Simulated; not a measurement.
in.yaml

```yaml
crystal:
  periodic: [false, false, false]
  atoms:
    - {symbol: Al, position_ang: [0.000000, 0.000000, 1.885345]}
    - {symbol: O, position_ang: [0.000000, 0.000000, -0.467655]}
    - {symbol: H, position_ang: [0.000000, 0.000000, -1.417691]}
basis:
  gaussian: {orbitals: STO-3G}
correlation: {method: fic_mrcisd_q_relaxed, electrons: outside_noble_gas, active_space: {window: {electrons: 2, orbitals: 5}}}
scf: {lower_state_search: off}
```

```sh
$ dft run in.yaml --threads 1 --pin off --events-out ev --progress --plain --max-ram 2393MiB
```

Log:

```
these checks for a lower state are left out or cut short: stability, starts, cluster_reference, orbital_swaps, neighbouring_geometries, increment
173 factors; integrals over basis functions are off by at most 1.6e-5 eV
mean field evaluation 1: about -8520.1852 eV, gradient 2.8e1 eV
mean field evaluation 2: about -8520.2208 eV, gradient 2.8e1 eV
mean field evaluation 4: about -8523.7984 eV, gradient 2.9e0 eV
mean field evaluation 8: about -8523.8393 eV, gradient 1.3e-3 eV
mean field -8523.83934632 eV, -313.2453183113 hartree, gradient 2.7e-6 eV, S^2 0.000000; 0 other end points of the search recorded, 0 dependent functions left out
reference -8523.83934632 eV, -313.2453183113 hartree; 11, 11 occupied and 4, 4 virtual orbitals, 173 factors
state -8524.71167847 eV, -313.2773759265 hartree
contracted CI cycle   1: correlation -0.00000000 eV, -0.0000000000 hartree, residual 7.03e0 eV
contracted CI cycle   2: correlation -0.91842574 eV, -0.0337515233 hartree, residual 2.33e0 eV
contracted CI cycle   3: correlation -1.15020654 eV, -0.0422693109 hartree, residual 1.18e0 eV
contracted CI cycle   4: correlation -1.21593072 eV, -0.0446846298 hartree, residual 7.01e-1 eV
contracted CI cycle   5: correlation -1.23455376 eV, -0.0453690138 hartree, residual 3.48e-1 eV
contracted CI cycle   6: correlation -1.23745170 eV, -0.0454755113 hartree, residual 8.22e-2 eV
contracted CI cycle   7: correlation -1.23760272 eV, -0.0454810610 hartree, residual 2.91e-2 eV
contracted CI cycle   8: correlation -1.23762449 eV, -0.0454818609 hartree, residual 9.43e-3 eV
contracted CI cycle   9: correlation -1.23762653 eV, -0.0454819360 hartree, residual 3.20e-3 eV
contracted CI cycle  10: correlation -1.23762674 eV, -0.0454819437 hartree, residual 6.69e-4 eV
contracted CI cycle  11: correlation -1.23762675 eV, -0.0454819441 hartree, residual 1.61e-4 eV
state -8524.71167847 eV, -313.2773759265 hartree; corrected -8526.08042273 eV, -313.3276763505 hartree
state -8524.35225466 eV, -313.2641673453 hartree
contracted CI cycle   1: correlation 0.00000000 eV, 0.0000000000 hartree, residual 6.42e0 eV
contracted CI cycle   2: correlation -1.13392921 eV, -0.0416711300 hartree, residual 3.09e0 eV
contracted CI cycle   3: correlation -1.49597200 eV, -0.0549759571 hartree, residual 1.20e0 eV
contracted CI cycle   4: correlation -1.54049336 eV, -0.0566120869 hartree, residual 5.84e-1 eV
contracted CI cycle   5: correlation -1.55425952 eV, -0.0571179839 hartree, residual 3.98e-1 eV
contracted CI cycle   6: correlation -1.55866165 eV, -0.0572797590 hartree, residual 2.14e-1 eV
contracted CI cycle   7: correlation -1.55971324 eV, -0.0573184044 hartree, residual 8.53e-2 eV
contracted CI cycle   8: correlation -1.55987230 eV, -0.0573242497 hartree, residual 3.13e-2 eV
contracted CI cycle   9: correlation -1.55989119 eV, -0.0573249441 hartree, residual 9.57e-3 eV
contracted CI cycle  10: correlation -1.55989275 eV, -0.0573250012 hartree, residual 2.74e-3 eV
contracted CI cycle  11: correlation -1.55989289 eV, -0.0573250065 hartree, residual 9.62e-4 eV
state -8524.35225466 eV, -313.2641673453 hartree; corrected -8526.10012422 eV, -313.3284003669 hartree
state -8524.35225466 eV, -313.2641673453 hartree; corrected -8526.10012422 eV, -313.3284003669 hartree
WARN: the results are in doubt because another end's mean lies 0.359 eV lower, and its corrected mean 0.020 eV higher
Total energy: -8526.10012422 eV, -313.3284003669 hartree
In doubt: another end's mean lies 0.359 eV lower, and its corrected mean 0.020 eV higher
Checks for a lower state left out: stability, starts, cluster_reference, orbital_swaps, neighbouring_geometries, increment
```

Natural occupations: 1.9780 0.0210 0.0010 0.0000 0.0000.

Ran on 1 thread of Arm Neoverse V1, shared host: 0.69 s wall, 0.07 GiB peak host memory.
